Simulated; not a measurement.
# singlet CH2NSi+ at 6 levels

We compute a comparison of 6 runs (B3LYP/STO-3G, PBE/STO-3G, PBE0/STO-3G, BCCD(T)/STO-3G, CCSDT(Q)/STO-3G, CCSD/STO-3G) of singlet CH2NSi+. 

Program for the calculation: unnamed code.

74 further runs of the same task are left out: 5 that didn't finish, 69 set aside as unsound or not needed.

### 1 The molecule

CH2NSi+ has 5 atoms, charge +1, and is taken as a singlet. SMILES of the parent species: `N#C[SiH2]`. The shape is that of a PBE0-D4/def2-TZVP optimisation. That shape belongs to the parent species and isn't relaxed for this state.

Bond lengths: N1–C2 1.155 Å, C2–Si3 1.830 Å, Si3–H4 1.480 Å, Si3–H5 1.480 Å. Angles: N1–C2–Si3 175.8°, C2–Si3–H4 109.4°, C2–Si3–H5 109.4°, H4–Si3–H5 114.2°.

### 2 A single-point energy at B3LYP/STO-3G (run 1)

molecule.yaml reads:

```yaml
crystal:
  periodic: [false, false, false]
  atoms:
    - symbol: "N"
      position_ang: [1.041800, -1.219200, 1.572300]
    - symbol: C
      position_ang: [0.565900, -0.625200, 0.703900]
    - symbol: Si
      position_ang: [-0.092000, 0.267800, -0.751900]
    - symbol: H
      position_ang: [-1.455400, -0.223000, -1.053700]
    - symbol: H
      position_ang: [-0.010400, 1.726000, -0.511800]
basis:
  gaussian: {orbitals: STO-3G}
total_charge: 1
hamiltonian: {xc: {name: B3LYP}}
accuracy: high
```

Run with:

```sh
dft run molecule.yaml --threads 1 --pin off --max-ram 2610MiB --events-out events.jsonl --progress --plain --runs-dir runs
```

What it wrote:

```text
Warning: RAYON_NUM_THREADS=1 ignored (pool sized by the plan → 1); use --threads N
Functional definition: B3LYP
  name "B3LYP"
  parameter a0 = 0.2
  parameter ax = 0.72
  parameter ac = 0.81
  exchange = (1 - a0 - ax)*slater_x + ax*b88_x + a0*exact_x
  correlation = (1 - ac)*vwn_rpa_c + ac*lyp_c
375 factors; integrals over basis functions are off by at most 1.1e-8 eV
mean field evaluation 1: about -10297.4970 eV, gradient 4.0e1 eV
mean field evaluation 2: about -10224.0092 eV, gradient 1.3e2 eV
mean field evaluation 4: about -10303.0469 eV, gradient 8.3e0 eV
mean field evaluation 8: about -10303.3247 eV, gradient 2.4e-1 eV
mean field evaluation 16: about -10303.3250 eV, gradient 1.7e-6 eV
mean field -10303.32500559 eV, -378.6402101109 hartree, gradient 3.8e-8 eV, S^2 0.000000; 0 other end points of the search recorded, 0 dependent functions left out
reference -10303.32503190 eV, -378.6402110778 hartree; 14, 14 occupied and 7, 7 virtual orbitals, 375 factors
Total energy: -10303.32503190 eV, -378.6402110778 hartree
```

Run time: 1.2 s. Hardware: 1 thread of Arm Neoverse V1, shared host; peak memory 0.096 GiB.

### 3 A single-point energy at PBE/STO-3G (run 2)

in.yaml reads:

```yaml
crystal:
  periodic: [false, false, false]
  atoms:
    - {symbol: "N", position_ang: [1.041800, -1.219200, 1.572300]}
    - {symbol: C, position_ang: [0.565900, -0.625200, 0.703900]}
    - {symbol: Si, position_ang: [-0.092000, 0.267800, -0.751900]}
    - {symbol: H, position_ang: [-1.455400, -0.223000, -1.053700]}
    - {symbol: H, position_ang: [-0.010400, 1.726000, -0.511800]}
basis:
  gaussian: {orbitals: STO-3G}
total_charge: 1
hamiltonian: {xc: {name: PBE}}
accuracy: high
```

Run with:

```sh
dft run in.yaml --threads 1 --pin off --max-ram 2610MiB --events-out events.jsonl --progress --plain --runs-dir runs
```

What it wrote:

```text
Warning: RAYON_NUM_THREADS=1 ignored (pool sized by the plan → 1); use --threads N
Functional definition: PBE
  name "PBE"
  parameter kappa = 0.804
  parameter beta = 0.06672455060314922
  exchange = pbe_x(kappa = kappa, mu = beta*pi^2/3)
  correlation = pbe_c(beta = beta)
375 factors; integrals over basis functions are off by at most 1.1e-8 eV
mean field evaluation 1: about -10290.0325 eV, gradient 4.0e1 eV
mean field evaluation 2: about -10204.9944 eV, gradient 1.3e2 eV
mean field evaluation 4: about -10295.3110 eV, gradient 1.3e1 eV
mean field evaluation 8: about -10296.1075 eV, gradient 3.8e-2 eV
mean field evaluation 16: about -10296.0179 eV, gradient 2.7e-6 eV
mean field -10296.01794656 eV, -378.3716806443 hartree, gradient 1.1e-8 eV, S^2 0.000000; 0 other end points of the search recorded, 0 dependent functions left out
reference -10296.01794828 eV, -378.3716807078 hartree; 14, 14 occupied and 7, 7 virtual orbitals, 375 factors
Total energy: -10296.01794828 eV, -378.3716807078 hartree
```

Wall time 1.1 s (1 thread of Arm Neoverse V1, shared host); peak memory 0.096 GiB.

Runs 3 to 5 aren't shown in full; the table further down has their settings and results.

### 4 A single-point energy at CCSD/STO-3G (run 6)

input.yaml reads:

```yaml
crystal:
  periodic: [false, false, false]
  atoms:
    - {symbol: N, position_ang: [1.041800, -1.219200, 1.572300]}
    - {symbol: C, position_ang: [0.565900, -0.625200, 0.703900]}
    - {symbol: Si, position_ang: [-0.092000, 0.267800, -0.751900]}
    - {symbol: H, position_ang: [-1.455400, -0.223000, -1.053700]}
    - {symbol: H, position_ang: [-0.010400, 1.726000, -0.511800]}
basis:
  gaussian:
    orbitals: STO-3G
total_charge: 1
correlation:
  method: ccsd
  frozen_orbitals: {C: 1, H: 0, "N": 1, Si: 5}
accuracy: high
scf:
  omitted_lower_state_checks: [cluster_reference, increment]
```

Run with:

```sh
dft run input.yaml --threads 1 --pin off --max-ram 2610MiB --events-out events.jsonl --progress --plain --runs-dir runs
```

What it wrote (excerpt; [...] marks lines left out):

```text
Warning: RAYON_NUM_THREADS=1 ignored (pool sized by the plan → 1); use --threads N
Functional definition: HF
  name "HF"
[...]
375 factors; integrals over basis functions are off by at most 1.1e-8 eV
[...]
mean field -10274.94278471 eV, -377.5971827317 hartree, gradient 5.2e-8 eV, S^2 0.000000; 0 other end points of the search recorded, 0 dependent functions left out; unrestricted orbitals would lower it
7 core orbitals not correlated: weight in the atoms' cores, before any rotation towards them, 1.000 or more for the frozen orbitals, at most 0.000 for the correlated occupied ones
reference -10274.94278471 eV, -377.5971827317 hartree; 7, 7 occupied and 7, 7 virtual orbitals, 375 factors
second order -5.15339788 eV of doubles, -0.00000000 eV of singles
cycle   1  -5.29843861 eV  change   -1.5e-1 eV  update   7.8e-2
[...]
cycle  25  -5.71066781 eV  change  -7.1e-11 eV  update   1.1e-9
Total energy: -10280.65345252 eV, -377.8070459029 hartree
Checks for a lower state left out: cluster_reference, increment
```

Run time: 0.18 s. Hardware: 1 thread of Arm Neoverse V1, shared host.

### 5 All runs side by side

| run | level | frozen core orbitals | energy (Eh) | wall time |
| --- | --- | --- | --- | --- |
| 1 | B3LYP/STO-3G | – | -378.640211 | 1.2 s |
| 2 | PBE/STO-3G | – | -378.371681 | 1.1 s |
| 3 | PBE0/STO-3G | – | -378.422109 | 1.1 s |
| 4 | BCCD(T)/STO-3G | 7 | -377.810426 | 0.22 s |
| 5 | CCSDT(Q)/STO-3G | 7 | -377.813238 | 0.6 s |
| 6 | CCSD/STO-3G | 7 | -377.807046 | 0.18 s |

### 6 Summary of results

| quantity | value |
| --- | --- |
| run 6: total energy | -377.80705 Eh |
| run 6: correlation energy (7 core orbitals frozen) | -209.9 mEh |
| run 6: T1 diagnostic | 0.013 |

What this shows: Totals of different functionals can't be ranked against each other. In runs 4, 5, 6 the log says that unrestricted orbitals would lower the reference, so the values rest on an unstable closed-shell determinant (other closed-shell runs at this shape may share the fault). In runs 1, 2, 3, 4, 5, 6 the basis is minimal, so the values are rough. All runs together took 4.5 s, the longest 1.2 s.
